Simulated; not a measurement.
The input, for the program:

```yaml
crystal:
  periodic: [false, false, false]
  atoms:
    - {symbol: Si, position_ang: [0.000000, -0.100144, 0.621736]}
    - {symbol: N, position_ang: [0.000000, 0.030386, -1.080294]}
    - {symbol: H, position_ang: [0.000000, 2.266686, 0.974672]}
    - {symbol: H, position_ang: [0.000000, 0.886178, -1.612925]}
    - {symbol: H, position_ang: [0.000000, -0.784685, -1.673786]}
basis:
  gaussian: {orbitals: cc-pVDZ, point_charges: [{charge: -0.50, position_ang: [3.360, -0.348, -0.874]}]}
correlation: {method: sc_nevpt2, electrons: valence, active_space: {window: {electrons: 2, orbitals: 2}}}
magnetization: {spin_polarized: true, initial_magnetization: 0}
```

```sh
$ dft run in.yaml --threads 1 --pin off --events-out ev --progress --plain --max-ram 2393MiB
```

Q: One thing in this input was set wrong on purpose, beside settings that are merely unusual. What is the gravest fault, and what does the program do?

A: Active space on unrestricted orbitals. How the run ends: refused.
```
Error: invalid value for `correlation.active_space`: it starts from restricted Hartree–Fock orbitals; set hamiltonian.xc: hf without magnetization.spin_polarized
```

The run behind this (5 atoms in its input) lasted 0.03 s of wall time on one thread of Arm Neoverse V1. The host was shared, and the program was a development build.
